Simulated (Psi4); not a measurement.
# SiS (SMILES [Si-]#[S+]) at OMP2/cc-pVTZ (density fitting for correlation)

What is the vertical ionisation energy of SiS at OMP2/cc-pVTZ (density fitting for correlation)? 

The results are computed with Psi4 1.11.

1 further run of the same task is left out (it didn't finish).

## Step 1: The structure to begin with

The species is SiS (2 atoms), meant as a singlet with charge 0. SMILES: `[Si-]#[S+]`. Geometry: the measured bond length.

Bond lengths: Si1–S2 1.929 Å.

## Step 2: A single-point energy at OMP2/cc-pVTZ (density fitting for correlation)

Contents of job.dat:

```
memory 1600 MB

molecule mol {
  0 1
  Si     0.00000000     0.00000000     0.00000000
  S      0.00000000     0.00000000     3.64588830
  units bohr
  symmetry c1
  no_reorient
  no_com
}

set globals {
  basis cc-pVTZ
  puream true
  e_convergence 1e-09
  d_convergence 1e-08
  scf_type pk
  num_frozen_docc 10
}

e, wfn = energy("omp2", return_wfn=True)
```

Launch:

```
$ psi4 -i job.dat -o job.out -n 1
```

job.out:

```text
[...]
  Running in c1 symmetry.
[...]
  Nuclear repulsion =   61.439073709416711
[...]
  Multiplicity = 1
[...]
  Nalpha       = 15
  Nbeta        = 15
[...]
    Number of basis functions: 68
[...]
   @RHF iter   1:  -686.47469103257936   -5.84126e-01   3.56847e-03 DIIS/ADIIS
[...]
   @RHF iter  10:  -686.50649015150316   -7.73070e-12   6.12097e-09 DIIS
[...]
    Orbital Energies [Eh]
    ---------------------
    Doubly Occupied:
       1A    -91.937570     2A    -68.838636     3A     -8.941929
       4A     -6.622043     5A     -6.621347     6A     -6.621347
       7A     -6.183743     8A     -4.284427     9A     -4.284408
      10A     -4.284408    11A     -0.940980    12A     -0.572603
      13A     -0.389279    14A     -0.388315    15A     -0.388315
[...]
  @RHF Final Energy:  -686.50649015150316
   => Energetics <=
    Nuclear Repulsion Energy =             61.4390737094167108
    One-Electron Energy =               -1073.2924282408926047
    Two-Electron Energy =                 325.3468643799727147
    Total Energy =                       -686.5064901515031579
[...]
 Multipole Moments:
 ------------------------------------------------------------------------------------
     Multipole            Electronic (a.u.)      Nuclear  (a.u.)        Total (a.u.)
 ------------------------------------------------------------------------------------
 L = 1.  Multiply by 2.5417464519 to convert [e a0] to [Debye]
 Dipole X            :         -0.0000000            0.0000000           -0.0000000
 Dipole Y            :          0.0000000            0.0000000            0.0000000
 Dipole Z            :        -59.2316901           58.3342128           -0.8974773
 Magnitude           :                                                    0.8974773
[...]
	Warning: cc_lambda option is changed to TRUE
	For this residual convergence, default PCG convergence is:     1.00e-07
[...]
	DF-MP2 Total Energy (a.u.)         :  -686.76583752112379
[...]
	DF-MP2 Total Energy (a.u.)         :  -686.77075636533550
[...]
	DF-OMP2 Total Energy (a.u.)        :  -686.77075636534028
[...]
```

Run time: 17 s. Hardware: 1 thread of Intel Xeon Platinum 8259CL at 2.50GHz (Skylake/Cascade Lake), shared host; peak memory 0.42 GiB.

## Step 3: The doublet cation at the same level

Contents of calc.in:

```
memory 1.6 GB

molecule {
  1 2
  Si
  S 1 r2

  r2 = 1.929321
  units angstrom
  symmetry c1
  no_reorient
  no_com
}

set {
  basis           cc-pVTZ
  reference       uhf
  puream          true
  e_convergence   1e-09
  d_convergence   1e-08
  scf_type        pk
  num_frozen_docc 10
  maxiter         100
}

result, w = energy('omp2', return_wfn=True)
```

Launch:

```
$ psi4 -n 1 calc.in calc.out
```

calc.out:

```text
[...]
  Running in c1 symmetry.
[...]
  Nuclear repulsion =   61.439073741528745
[...]
  Multiplicity = 2
[...]
  Nalpha       = 15
  Nbeta        = 14
[...]
    Number of basis functions: 68
[...]
   @UHF iter   1:  -686.06428691827705   -1.73722e-01   4.35574e-03 DIIS/ADIIS
[...]
   @UHF iter  17:  -686.15029180855322   -3.63798e-12   6.16179e-09 DIIS
[...]
   @S^2 Observed:                7.896146670E-01
[...]
    Orbital Energies [Eh]
    ---------------------
    Alpha Occupied:
       1A    -92.239265     2A    -69.165360     3A     -9.239083
       4A     -6.928805     5A     -6.916119     6A     -6.916119
       7A     -6.505430     8A     -4.612704     9A     -4.603218
      10A     -4.603218    11A     -1.240118    12A     -0.878694
      13A     -0.716435    14A     -0.653681    15A     -0.653681
    Alpha Virtual:
      16A     -0.225513    17A     -0.225513    18A     -0.081395
      19A      0.036435    20A      0.088632    21A      0.088632
      22A      0.089499    23A      0.089499    24A      0.097327
      25A      0.129023    26A      0.163731    27A      0.163731
[...]
  @UHF Final Energy:  -686.15029180855322
   => Energetics <=
    Nuclear Repulsion Energy =             61.4390737415287447
    One-Electron Energy =               -1064.4235229454982345
    Two-Electron Energy =                 316.8341573954162982
    Total Energy =                       -686.1502918085532201
  UHF NO Occupations:
  HONO-2 :   13  A 1.9983215
  HONO-1 :   14  A 1.9834725
[...]
 Multipole Moments:
 ------------------------------------------------------------------------------------
     Multipole            Electronic (a.u.)      Nuclear  (a.u.)        Total (a.u.)
 ------------------------------------------------------------------------------------
 L = 1.  Multiply by 2.5417464519 to convert [e a0] to [Debye]
 Dipole X            :          0.0000000            0.0000000            0.0000000
 Dipole Y            :         -0.0000000            0.0000000           -0.0000000
 Dipole Z            :         -1.6716574            0.0013275           -1.6703299
 Magnitude           :                                                    1.6703299
[...]
	Warning: cc_lambda option is changed to TRUE
	For this residual convergence, default PCG convergence is:     1.00e-07
[...]
	DF-SCS-MP2 Total Energy (a.u.)     :  -686.38141166694959
	DF-SOS-MP2 Total Energy (a.u.)     :  -686.38006326360983
[...]
	DF-SCS-OMP2 Total Energy (a.u.)    :  -686.39028238393178
	DF-SOS-OMP2 Total Energy (a.u.)    :  -686.36922156949845
	DF-SCS(N)-OMP2 Total Energy (a.u.) :  -686.25092361809766
[...]
	DF-OMP2 Total Energy (a.u.)        :  -686.39415417104999
[...]
```

Run time: 29 s. Hardware: 1 thread of Intel Xeon Platinum 8259CL at 2.50GHz (Skylake/Cascade Lake), shared host; peak memory 0.43 GiB.

## Step 4: Summary of results

Level: OMP2/cc-pVTZ (density fitting for correlation), 10 core orbitals frozen.

| quantity | value |
| --- | --- |
| singlet SiS: total energy | -686.77076 Eh |
| singlet SiS: HOMO energy (Hartree–Fock orbitals) | -10.57 eV |
| singlet SiS: LUMO energy (Hartree–Fock orbitals) | 0.75 eV |
| singlet SiS: HOMO–LUMO gap (Hartree–Fock orbitals) | 11.32 eV |
| singlet SiS: correlation energy (10 core orbitals frozen) | -264.3 mEh |
| doublet cation: total energy | -686.39415 Eh |
| doublet cation: HOMO energy (Hartree–Fock orbitals) (highest over α and β) | -17.51 eV |
| doublet cation: LUMO energy (Hartree–Fock orbitals) (lowest over α and β) | -8.84 eV |
| doublet cation: correlation energy (10 core orbitals frozen) | -243.9 mEh |
| doublet cation: ⟨S²⟩ of the reference determinant | 0.790 |
| vertical ionisation energy (to the doublet cation) | 10.248 eV |

What this shows: Removing an electron at fixed nuclei costs 10.25 eV (989 kJ/mol).
